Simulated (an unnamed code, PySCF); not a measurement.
Pair of molecules: H2O (SMILES O) (first 3 atoms) with CH5N (SMILES CN); geometry from B3LYP-D3(BJ)/def2-TZVP, rigid monomers moved along the line of their centres of mass till H2···N5 is 3.43 Å.
(charge 0, multiplicity 1):
```
atom    x (Å)    y (Å)   z (Å)
----  -------  -------  ------
O      0.0363   0.4871  0.4608
H     -0.3013   0.5275  1.3802
H     -0.5208  -0.1525  0.0081
C      0.2950  -0.5451  5.3447
N     -0.6399   0.4421  4.7932
H      1.2786  -0.3852  4.9038
H     -0.0319  -1.5447  5.0574
H      0.3918  -0.5146  6.4359
H     -0.3600   1.3834  5.0436
H     -1.5743   0.3034  5.1590
```

Counterpoise-corrected where a basis set is named; no monomer relaxation.

Cores are frozen in the correlated methods. CBS(a, b) extrapolates the correlation energy as X⁻³ and adds the Hartree–Fock energy of set b.

Run with the unnamed code (Gaussian orbitals); PySCF for the dispersion terms. Values without a source in brackets are computed.

PBE/def2-TZVPPD gives -1.92 kcal/mol for the interaction energy.

How do the other levels lie against it? Give each less PBE: PBE-D3(BJ)/def2-TZVPPD, r2SCAN/def2-TZVPPD, B3LYP/def2-TZVPPD, wB97M-V/def2-TZVPPD, MP2/CBS(aug-cc-pVDZ, aug-cc-pVTZ), MP2/CBS(aug-cc-pVDZ, aug-cc-pVTZ) + ΔCCSD(T)/aug-cc-pVDZ.

PBE-D3(BJ)/def2-TZVPPD -0.19; r2SCAN/def2-TZVPPD 0.09; B3LYP/def2-TZVPPD 0.22; wB97M-V/def2-TZVPPD -0.04; MP2/CBS(aug-cc-pVDZ, aug-cc-pVTZ) -0.06; MP2/CBS(aug-cc-pVDZ, aug-cc-pVTZ) + ΔCCSD(T)/aug-cc-pVDZ -0.03 kcal/mol. 2 of 6 lie above PBE; the widest gap is to B3LYP/def2-TZVPPD.

The unnamed code is a first-principles code.
